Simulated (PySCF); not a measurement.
Molecule: `CCl`, CH3Cl.

Atom-mapped SMILES (the numbers label the heavy atoms): `[CH3:1][Cl:2]`; H(Xn) means a hydrogen on atom n.

Geometry PBE0-D3(BJ)/def2-SVP throughout; GIAO in PySCF 2.14.0 with density-fitted response routines, gas phase, one conformer, non-relativistic; equivalent atoms averaged; basis pcSseg-2.

Problem. How do the shifts δ (against TMS, HCl at the same level) depend on the functional? (ppm; last column core-seconds on shared hosts with different chips, so compare them loosely)

Solution. 
```tsv
functional	kind	C1	Cl2	H(C1)	core-s
HF	Hartree–Fock	28.9	-30.5	2.99	1.2
LDA	LDA	29.6	24.6	3.03	3.4
PBE	GGA	30.9	23.7	3.03	4
BLYP	GGA	31.8	28.0	3.11	4.1
BP86	GGA	31.4	20.3	3.03	4.1
OPBE	GGA	31.7	21.7	2.99	4.3
KT2	GGA	30.6	18.3	3.05	4.1
KT3	GGA	31.8	23.1	3.07	4.1
B97-D	GGA	32.5	20.6	3.08	4
B3LYP	global hybrid	31.2	13.5	3.05	2.7
PBE0	global hybrid	30.5	7.1	2.98	2.6
mPW1PW91	global hybrid	30.9	6.7	2.98	2.7
WP04	global hybrid	34.8	17.2	2.94	4.2
B97-2	global hybrid	31.3	7.7	3.00	3.5
BHandHLYP	global hybrid	30.3	-4.2	3.02	3.3
CAM-B3LYP	range-separated hybrid	29.7	7.9	3.01	4.3
wB97X-D	range-separated hybrid	30.4	1.6	2.94	5.5
LC-wPBE	range-separated hybrid	28.6	-0.7	2.86	5.9
```

Problem. Which nucleus moves most, in ppm?

Solution. Cl2 (chlorine bonded to C): from -30.5 ppm with HF to 28.0 ppm with BLYP. The smallest spread is 0.25 ppm, at H(C1). Proton shifts span only some 12 ppm, so a few tenths of a ppm matter as much there as several ppm in carbon.

Hardware for the timed runs behind this: one thread of Arm Neoverse V1 (where recorded). Some machines were shared with other jobs.
